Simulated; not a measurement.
A first try at a short molecular-dynamics run of C3H5Cl, SMILES C=C(C)Cl, using the Python package of the program (0.2.0).

The script, `c3h5cl.py`:
```python
# -*- coding: utf-8 -*-
"""Molecular dynamics of one C3H5Cl molecule."""

import dft as az
import numpy as np

geometry_ang = [
    ("C", (-0.1843, 1.2511, -0.4596)),
    ("C", (-0.2155, -0.0442, -0.4445)),
    ("C", (0.2851, -0.8595, 0.6729)),
    ("Cl", (-0.755, -0.9296, -1.7892)),
    ("H", (-0.6292, 1.8317, -1.3406)),
    ("H", (0.1481, 1.899, 0.3559)),
    ("H", (-0.4407, -1.5019, 1.1015)),
    ("H", (1.1835, -1.4773, 0.3426)),
    ("H", (0.6963, -0.2156, 1.5439)),
]
molecule = az.Crystal.molecule()
for symbol, xyz in geometry_ang:
    molecule = molecule.atom(symbol, xyz)

calculation = (
    molecule.calculation()
    .basis(gaussian="6-31G*")
    .functional("PBE0", dispersion="d3bj")
    .stress()
    .md("nve", timestep=0.5, steps=40, temperature=300, initial_velocities="maxwell_boltzmann", seed=34)
)
frames = []
calculation.session().plan().execute(on_event=lambda e: frames.append(e["data"]) if e["event"] == "md_step" else None)
print("t (fs)   E_pot (eV)      E_kin (eV)   T (K)   d(0-1) (A)")
for f in frames[::3]:
    xyz = np.array(f["positions_ang"])
    print(f"{f['time_fs']:6.2f} {f['lagrangian_ev']:14.5f} {f['e_kin_ev']:10.5f} {f['temperature_k']:8.1f} {np.linalg.norm(xyz[0] - xyz[1]):9.4f}")
kept = np.array([f["conserved_ev"] for f in frames])
print(f"conserved energy moves by at most {1000 * np.ptp(kept):.3f} meV")
```

```console
$ python c3h5cl.py
Traceback (most recent call last):
  File "c3h5cl.py", line 30, in <module>
    calculation.session().plan().execute(on_event=lambda e: frames.append(e["data"]) if e["event"] == "md_step" else None)
    ~~~~~~~~~~~~~~~~~~~^^
  ...
dft.RefusalError: invalid value for `basis.gaussian`: such a run doesn't read output.stress; remove what it names
$ echo $?
1
```
(Library frames cut from the traceback.)

Find the fault and give the corrected script.

The fault: a molecule has no stress. Mended:

```diff
--- before
+++ after
@@ -25,3 +25,2 @@
     .functional("PBE0", dispersion="d3bj")
-    .stress()
     .md("nve", timestep=0.5, steps=40, temperature=300, initial_velocities="maxwell_boltzmann", seed=34)
```

With that change:

```console
$ python c3h5cl.py
t (fs)   E_pot (eV)      E_kin (eV)   T (K)   d(0-1) (A)
  0.00   -15706.04715    0.27145    300.0    1.2958
  1.50   -15705.99448    0.21975    242.9    1.3002
  3.00   -15706.10241    0.32591    360.2    1.3120
  4.50   -15706.17004    0.39229    433.6    1.3268
  6.00   -15706.05714    0.28126    310.8    1.3397
  7.50   -15706.00803    0.23329    257.8    1.3479
  9.00   -15706.12089    0.34296    379.0    1.3503
 10.50   -15706.05633    0.28019    309.7    1.3483
 12.00   -15705.97755    0.20297    224.3    1.3437
 13.50   -15706.07778    0.30188    333.6    1.3373
 15.00   -15706.19620    0.41798    462.0    1.3292
 16.50   -15706.08243    0.30633    338.6    1.3203
 18.00   -15706.00217    0.22796    251.9    1.3134
 19.50   -15706.13340    0.35522    392.6    1.3114
conserved energy moves by at most 4.796 meV
```

Total energies depend on the basis set; only differences at equal settings carry meaning. The trajectory is only some femtoseconds long, so its temperature is not equilibrated; where the script doesn't relax first, it starts from a rough generated geometry. The temperature counts the internal degrees of freedom alone. The whole script took 100 s on 1 thread of Arm Neoverse V2, on a shared host, peak memory 0.22 GiB.

(A comment or docstring line of the script was reworded after the run, the code is as it ran; lines on the test bed's own set-up are left out of the output.)
